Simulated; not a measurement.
Cl$_{2}$, closed-shell singlet (the spin of the measured ground state), most abundant isotopes (34.9689 and 34.9689 u). Constants from fifth-degree fits in 1/R to seven points on the lowest solution found; no spin–orbit coupling, no relativity up to Kr; ω_e x_e and α_e move by some per cent with the fit.

Cores are frozen in the correlated methods.

Programs: an electronic-structure code (Gaussian basis) for Hartree–Fock, density functionals and correlated methods. Values without a source in brackets are computed.

Total energies (hartree; each atom in its lowest state at that level) and vibrational constants (cm⁻¹):

```
level               E(Cl2) at r_e        E(Cl)  ω_e  ω_e x_e
------------------  -------------  -----------  ---  -------
PBE/def2-TZVPP        -920.021297  -459.958430  540      2.2
B3LYP/def2-TZVPP      -920.422107  -460.167005  541      2.1
wB97M-V/def2-TZVPP    -920.346661  -460.125172  581      1.9
CCSD(T)/def2-QZVPP    -919.481219  -459.695345  558      2.6
```

Q: Work out D_e and D₀ in eV.

A: 
D_e = E(Cl) + E(Cl) − E(molecule), times 27.2114 eV; D₀ = D_e − (ω_e/2 − ω_e x_e/4)/8065.54.
- PBE/def2-TZVPP: D_e = 2.842, zero point 0.033, D₀ = 2.808 eV, 0.33 eV from the measured value
- B3LYP/def2-TZVPP: D_e = 2.397, zero point 0.033, D₀ = 2.364 eV, -0.12 eV from the measured value
- wB97M-V/def2-TZVPP: D_e = 2.621, zero point 0.036, D₀ = 2.585 eV, 0.11 eV from the measured value
- CCSD(T)/def2-QZVPP: D_e = 2.463, zero point 0.035, D₀ = 2.429 eV, -0.05 eV from the measured value
Measured D₀ = 2.479 eV [from 0 K enthalpies of formation in NIST CCCBDB]; it holds the spin–orbit terms that these runs lack.

The program is a quantum-chemistry and plane-wave code.
